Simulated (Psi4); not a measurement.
**C2H4P+ (SMILES C1=C[PH2+]1) at wB97X-D/6-311+G(d,p) (sweep point 6)**

Aim: the vertical ionisation energy of C2H4P+ at wB97X-D/6-311+G** (sweep point 6), from 2 runs. 

The results are computed with Psi4 1.11.

4 further runs of the same task are left out: 4 set aside as unsound or not needed.

## (1) The system as given

C2H4P+ has 7 atoms, charge +1, and is taken as a singlet. SMILES: `C1=C[PH2+]1`. Geometry: relaxed at GFN2-xTB.

Bond lengths: C1–C2 1.328 Å, C1–P3 1.783 Å, C2–P3 1.782 Å, C1–H4 1.072 Å, C2–H5 1.072 Å, P3–H6 1.380 Å, P3–H7 1.380 Å. Some angles: C1–C2–P3 68.1°, C2–C1–P3 68.1°, C1–P3–C2 43.7°, C1–C2–H5 144.9°, P3–C2–H5 147.0°, C2–C1–H4 144.8°, P3–C1–H4 147.1°, C1–P3–H6 118.5°, C1–P3–H7 118.7°, C2–P3–H6 118.8°.

## (2) A single-point energy at wB97X-D/6-311+G(d,p) (sweep point 6)

File job.in:

```
memory 1.6 GB

molecule system {
  1 1
  C     -1.47109510    -1.07068103    -0.44338644
  C     -0.47050401     0.94890708    -1.54674083
  P      1.21191916     0.07832915     1.23839422
  H     -2.95016484    -2.45167398    -0.54732138
  H     -0.62102070     2.22898866    -3.11022464
  H      0.81972540     1.44815382     3.42212394
  H      3.48114008    -1.18204259     0.98715513
  units bohr
  symmetry c1
}

set globals {
  basis                6-311+G**
  puream               true
  scf_type             pk
  dft_radial_points    99
  dft_spherical_points 590
  d_convergence        1e-08
  e_convergence        1e-08
}

e_tot, wfn = energy("wb97x-d", return_wfn=True)
print_variables()
```

Command:

```
$ psi4 job.in job.out -n 1
```

job.out:

```text
Psi4 1.11 release

   => Loading Basis Set <=

    Name: 6-311+G**
    Role: ORBITAL
    Keyword: BASIS

   => WB97X-D: Empirical Dispersion <=

    Chai and Head-Gordon Dispersion Correction

        s6 =       1.000000

         ---------------------------------------------------------
                                   SCF
                              RKS Reference
                        1 Threads,   1525 MiB Core
         ---------------------------------------------------------

  ==> Geometry <==

    Molecular point group: c1
    Full point group: C1

    Geometry (in Bohr), charge = 1, multiplicity = 1:

       Center              X                  Y                   Z               Mass
    ------------   -----------------  -----------------  -----------------  -----------------
         C           -1.724868174247    -1.087774932327    -0.701564559412    12.000000000000
         C           -0.724277084247     0.931813177673    -1.804918949412    12.000000000000
         P            0.958146085753     0.061235247673     0.980216100588    30.973761998420
         H           -3.203937914247    -2.468767882327    -0.805499499412     1.007825032230
         H           -0.874793774247     2.211894757673    -3.368402759412     1.007825032230
         H            0.565952325753     1.431059917673     3.163945820588     1.007825032230
         H            3.227367005753    -1.199136492327     0.728977010588     1.007825032230

  Running in c1 symmetry.

  Rotational constants: A =      0.92742  B =      0.34539  C =      0.27473 [cm^-1]
  Rotational constants: A =  27803.48322  B =  10354.51232  C =   8236.31524 [MHz]
  Nuclear repulsion =   99.413318325805093

  Charge       = 1
  Multiplicity = 1
  Electrons    = 30
  Nalpha       = 15
  Nbeta        = 15

  ==> Algorithm <==

  SCF Algorithm Type is PK.
  DIIS enabled.
  MOM disabled.
  Fractional occupation disabled.
  Guess Type is SAD.
  Energy threshold   = 1.00e-08
  Density threshold  = 1.00e-08
  Integral threshold = 1.00e-12

  ==> Primary Basis <==

  Basis Set: 6-311+G**
    Blend: 6-311+G**
    Number of shells: 50
    Number of basis functions: 98
    Number of Cartesian functions: 101
    Spherical Harmonics?: true
    Max angular momentum: 2

  ==> DFT Potential <==

   => LibXC <=

    Version 7.1.2

   => Composite Functional: WB97X-D <=

    wB97X-D Hyb-GGA Exchange-Correlation Functional

    Deriv               =              1
    GGA                 =           TRUE
    Meta                =          FALSE

    Exchange Hybrid     =           TRUE
    MP2 Hybrid          =          FALSE

   => Exchange-Correlation Functionals <=

    1.0000   wB97X-D range-separated functional

   => Exact (HF) Exchange <=

    0.7780            HF,LR [omega = 0.2000]
    0.2220               HF

   => LibXC Density Thresholds  <==

    XC_HYB_GGA_XC_WB97X_D:  1.00E-14

   => Molecular Quadrature <=

    Radial Scheme          =       TREUTLER
    Pruning Scheme         =           NONE
    Nuclear Scheme         =       TREUTLER

    Blocking Scheme        =         OCTREE
    BS radius alpha        =              1
    Pruning alpha          =              1
    Radial Points          =             99
    Spherical Points       =            590
    Total Points           =         393491
    Total Blocks           =           2878
    Max Points             =            256
    Max Functions          =             98
    Weights Tolerance      =       1.00E-15

  ==> Integral Setup <==

  Using in-core PK algorithm.
   Calculation information:
      Number of atoms:                   7
      Number of AO shells:              50
      Number of primitives:             87
      Number of atomic orbitals:       101
      Number of basis functions:        98

      Integral cutoff                 1.00e-12
      Number of threads:                 1

  Performing in-core PK
  Using 35305578 doubles for integral storage.
  We computed 787952 shell quartets total.
  Whereas there are 813450 unique shell quartets.

  Computing range-separated integrals for PK
  We computed 787952 wK shell quartets total.
  Whereas there are 813450 wK unique shell quartets.

  ==> DiskJK: Disk-Based J/K Matrices <==

    J tasked:                  Yes
    K tasked:                  Yes
    wK tasked:                 Yes
    Omega:               2.000E-01
    Memory [MiB]:              703
    Schwarz Cutoff:          1E-12

  Cached 33.4% of DFT collocation blocks in 0.303 [GiB].

  Minimum eigenvalue in the overlap matrix is 1.3692296923E-04.
  Reciprocal condition number of the overlap matrix is 1.7678494594E-05.
    Using symmetric orthogonalization.

  ==> Pre-Iterations <==

  SCF Guess: Superposition of Atomic Densities via on-the-fly atomic UHF (no occupation information).

   -------------------------
    Irrep   Nso     Nmo
   -------------------------
     A         98      98
   -------------------------
    Total      98      98
   -------------------------

  ==> Iterations <==

                        Total Energy        Delta E     RMS |[F,P]|

   @RKS iter SAD:  -419.57902102923850   -4.19579e+02   0.00000e+00
   @RKS iter   1:  -419.47324810468456    1.05773e-01   5.29718e-03 DIIS/ADIIS
   @RKS iter   2:  -419.50678231251044   -3.35342e-02   4.10687e-03 DIIS/ADIIS
   @RKS iter   3:  -419.59492259167695   -8.81403e-02   6.52353e-04 DIIS/ADIIS
   @RKS iter   4:  -419.59642727646019   -1.50468e-03   1.00418e-04 DIIS/ADIIS
   @RKS iter   5:  -419.59648021771619   -5.29413e-05   1.61716e-05 DIIS
   @RKS iter   6:  -419.59648175371063   -1.53599e-06   3.92083e-06 DIIS
   @RKS iter   7:  -419.59648186963142   -1.15921e-07   7.68431e-07 DIIS
   @RKS iter   8:  -419.59648187496589   -5.33447e-09   5.38806e-07 DIIS
   @RKS iter   9:  -419.59648187646059   -1.49470e-09   1.38429e-07 DIIS
   @RKS iter  10:  -419.59648187661833   -1.57740e-10   1.91933e-08 DIIS
   @RKS iter  11:  -419.59648187662521   -6.87805e-12   3.37524e-09 DIIS
  Energy and wave function converged.

  ==> Post-Iterations <==

   Electrons on quadrature grid:
      Ntotal   =   30.0000004198 ; deviation = 4.198e-07

    Orbital Energies [Eh]
    ---------------------

    Doubly Occupied:

       1A    -77.511839     2A    -10.564375     3A    -10.563432
       4A     -6.966388     5A     -5.114055     6A     -5.111504
       7A     -5.111452     8A     -1.201078     9A     -0.961031
      10A     -0.895157    11A     -0.829187    12A     -0.777981
      13A     -0.697466    14A     -0.633156    15A     -0.622519

    Virtual:

      16A     -0.174990    17A     -0.172416    18A     -0.132496
      19A     -0.108450    20A     -0.074025    21A     -0.069925
      22A     -0.055223    23A     -0.043431    24A     -0.025831
      25A     -0.022578    26A     -0.014151    27A     -0.003264
      28A      0.001451    29A      0.016907    30A      0.036884
      31A      0.048254    32A      0.077906    33A      0.094070
      34A      0.108908    35A      0.146003    36A      0.172764
      37A      0.173624    38A      0.250381    39A      0.254809
      40A      0.282730    41A      0.316056    42A      0.349841
      43A      0.388053    44A      0.429447    45A      0.440454
      46A      0.451283    47A      0.495150    48A      0.498504
      49A      0.557898    50A      0.617866    51A      0.681315
      52A      0.697407    53A      0.722586    54A      0.752172
      55A      0.758615    56A      0.838488    57A      0.922792
      58A      1.044854    59A      1.125313    60A      1.192628
      61A      1.255535    62A      1.290065    63A      1.299453
      64A      1.335063    65A      1.343194    66A      1.456629
      67A      1.477352    68A      1.539621    69A      1.568813
      70A      1.594744    71A      1.646998    72A      1.675723
      73A      1.760793    74A      1.783346    75A      1.857552
      76A      2.034570    77A      2.058239    78A      2.125728
      79A      2.285567    80A      2.412459    81A      2.436903
      82A      2.502146    83A      2.526579    84A      2.566442
      85A      2.610446    86A      2.720774    87A      2.811129
      88A      2.861612    89A      2.924224    90A      3.325314
      91A      3.859646    92A      6.887007    93A     13.749930
      94A     13.775981    95A     13.854063    96A     23.489595
      97A     24.223868    98A    163.103978

    Final Occupation by Irrep:
              A
    DOCC [    15 ]
    NA   [    15 ]
    NB   [    15 ]

  @RKS Final Energy:  -419.59648187662521

   => Energetics <=

    Nuclear Repulsion Energy =             99.4133183258050934
    One-Electron Energy =                -765.6780182061355617
    Two-Electron Energy =                 271.8246388147086350
    DFT Exchange-Correlation Energy =     -25.1548938581062629
    Empirical Dispersion Energy =          -0.0015269528971149
    VV10 Nonlocal Energy =                  0.0000000000000000
    Total Energy =                       -419.5964818766252051

Computation Completed

Properties will be evaluated at   0.000000,   0.000000,   0.000000 [a0]

Properties computed using the SCF density matrix

 Multipole Moments:

 ------------------------------------------------------------------------------------
     Multipole            Electronic (a.u.)      Nuclear  (a.u.)        Total (a.u.)
 ------------------------------------------------------------------------------------

 L = 1.  Multiply by 2.5417464519 to convert [e a0] to [Debye]
 Dipole X            :          0.8318618           -0.6080926            0.2237692
 Dipole Y            :          0.0563898           -0.0421915            0.0141983
 Dipole Z            :          0.8462501           -0.6166390            0.2296111
 Magnitude           :                                                    0.3209291

 ------------------------------------------------------------------------------------

	total time  =         18 seconds =       0.30 minutes

  Variable Map:
  ----------------------------------------------------------------------------
  "CURRENT ENERGY"                       =>    -419.596481876625
  "CURRENT REFERENCE ENERGY"             =>    -419.596481876625
  "DD SOLVATION ENERGY"                  =>       0.000000000000
  "DFT FUNCTIONAL TOTAL ENERGY"          =>    -419.594954923728
  "DFT TOTAL ENERGY"                     =>    -419.596481876625
  "DFT VV10 ENERGY"                      =>       0.000000000000
  "DFT XC ENERGY"                        =>     -25.154893858106
  "DISPERSION CORRECTION ENERGY"         =>      -0.001526952897
  "GRID ELECTRONS ALPHA"                 =>      15.000000209893
  "GRID ELECTRONS BETA"                  =>      15.000000209893
  "GRID ELECTRONS TOTAL"                 =>      30.000000419786
  "NUCLEAR REPULSION ENERGY"             =>      99.413318325805
  "ONE-ELECTRON ENERGY"                  =>    -765.678018206136
  "PCM POLARIZATION ENERGY"              =>       0.000000000000
  "PE ENERGY"                            =>       0.000000000000
  "SCF ITERATION ENERGY"                 =>    -419.596481876625
  "SCF ITERATIONS"                       =>      11.000000000000
  "SCF TOTAL ENERGY"                     =>    -419.596481876625
  "TWO-ELECTRON ENERGY"                  =>     271.824638814709
  "WB97X-D DISPERSION CORRECTION ENERGY" =>      -0.001526952897
  "XC GRID RADIAL POINTS"                =>      99.000000000000
  "XC GRID SPHERICAL POINTS"             =>     590.000000000000
  "XC GRID TOTAL POINTS"                 =>  393491.000000000000

  Array Variable Map:
  ----------------------------------------------------------------------------
  "CURRENT DIPOLE"                       =>       0.223769161370 ... 0.229611081883 1 by 3
  "SCF DIPOLE"                           =>       0.223769161370 ... 0.229611081883 1 by 3
  "SCF TOTAL ENERGIES"                   =>    -419.579021029239 ... -419.596481876625 1 by 12

    Psi4 run time: 0:00:17.23
```

Wall time 18 s (1 thread of Intel Xeon Platinum 8488C (Sapphire Rapids), shared host); peak memory 0.81 GiB.

[end of part 1 of 2]
